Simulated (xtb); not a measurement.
xtb input (GFN2-xTB):

```bash
xtb mol.xyz --gfn 2 --sp --chrg -1 --uhf 0
```
mol.xyz:
```
6

C      0.11017686    -0.00298019     1.00069413
C      0.00657930    -0.64353847    -0.44488908
C     -0.02122354     0.64794511    -0.43798179
H     -0.92943803    -0.02760792     1.42083811
H      0.21074686    -1.50598837    -1.07199433
H      0.14549544     1.52503758    -1.05578336
```

End of the output:

```
         :::::::::::::::::::::::::::::::::::::::::::::::::::::
         ::                     SUMMARY                     ::
         :::::::::::::::::::::::::::::::::::::::::::::::::::::
         :: total energy              -7.898560399525 Eh    ::
         :: gradient norm              0.045646610547 Eh/a0 ::
         :: HOMO-LUMO gap              2.294972580456 eV    ::
         ::.................................................::
         :: SCC energy                -8.027666103502 Eh    ::
         :: -> isotropic ES            0.143831479519 Eh    ::
         :: -> anisotropic ES          0.007455924625 Eh    ::
         :: -> anisotropic XC          0.005040146756 Eh    ::
         :: -> dispersion             -0.003171488391 Eh    ::
         :: repulsion energy           0.129105703977 Eh    ::
         :: add. restraining           0.000000000000 Eh    ::
         :: total charge              -1.000000000000 e     ::
         :::::::::::::::::::::::::::::::::::::::::::::::::::::

           -------------------------------------------------
          |                Property Printout                |
           -------------------------------------------------

    * Orbital Energies and Occupations

         #    Occupation            Energy/Eh            Energy/eV
      -------------------------------------------------------------
         1        2.0000           -0.3507887              -9.5454
         2        2.0000           -0.2943515              -8.0097
         3        2.0000           -0.2776609              -7.5555
         4        2.0000           -0.2207293              -6.0064
         5        2.0000           -0.1794860              -4.8841
         6        2.0000           -0.1291842              -3.5153
         7        2.0000           -0.0977171              -2.6590
         8        2.0000           -0.0245165              -0.6671 (HOMO)
         9                          0.0598222               1.6278 (LUMO)
        10                          0.2033470               5.5334
        11                          0.3198042               8.7023
        12                          0.4001096              10.8875
        13                          0.4524976              12.3131
        14                          0.5304804              14.4351
Note: The following floating-point exceptions are signalling: IEEE_DENORMAL
normal termination of xtb
        15                          1.0931272              29.7455
      -------------------------------------------------------------
                  HL-Gap            0.0843387 Eh            2.2950 eV
             Fermi-level            0.0176529 Eh            0.4804 eV

     #   Z          covCN         q      C6AA      α(0)
     1   6 C        2.854    -0.359    38.345    10.149
     2   6 C        2.873    -0.101    30.546     9.060
     3   6 C        2.873    -0.101    30.546     9.060
     4   1 H        0.919    -0.190    10.073     4.964
     5   1 H        0.925    -0.124     6.495     3.985
     6   1 H        0.925    -0.124     6.495     3.985

 Mol. C6AA /au·bohr⁶  :        650.732210
 Mol. C8AA /au·bohr⁸  :      14756.025430
 Mol. α(0) /au        :         41.203941

Wiberg/Mayer (AO) data.
largest (>0.10) Wiberg bond orders for each atom

 ---------------------------------------------------------------------------
     #   Z sym  total        # sym  WBO       # sym  WBO       # sym  WBO
 ---------------------------------------------------------------------------
     1   6 C    2.815 --     4 H    0.955     3 C    0.900     2 C    0.900
     2   6 C    3.892 --     3 C    2.035     5 H    0.941     1 C    0.900
     3   6 C    3.892 --     2 C    2.035     6 H    0.941     1 C    0.900
     4   1 H    0.964 --     1 C    0.955
     5   1 H    0.985 --     2 C    0.941
     6   1 H    0.985 --     3 C    0.941
 ---------------------------------------------------------------------------

Topologies differ in total number of bonds
Writing topology from bond orders to xtbtopo.mol

molecular dipole:
                 x           y           z       tot (Debye)
 q only:        0.178       0.007      -0.520
   full:       -0.277       0.001      -1.262       3.284
molecular quadrupole (traceless):
                xx          xy          yy          xz          yz          zz
 q only:        2.440       0.048      -0.126       1.380       0.041      -2.313
  q+dip:        1.529      -0.011       2.181      -0.648       0.018      -3.710
   full:        2.238       0.021       1.430      -0.761       0.011      -3.669

           -------------------------------------------------
          | TOTAL ENERGY               -7.898560399525 Eh   |
          | GRADIENT NORM               0.045646610547 Eh/α |
          | HOMO-LUMO GAP               2.294972580456 eV   |
           -------------------------------------------------

------------------------------------------------------------------------
------------------------------------------------------------------------
 total:
 SCF:
```
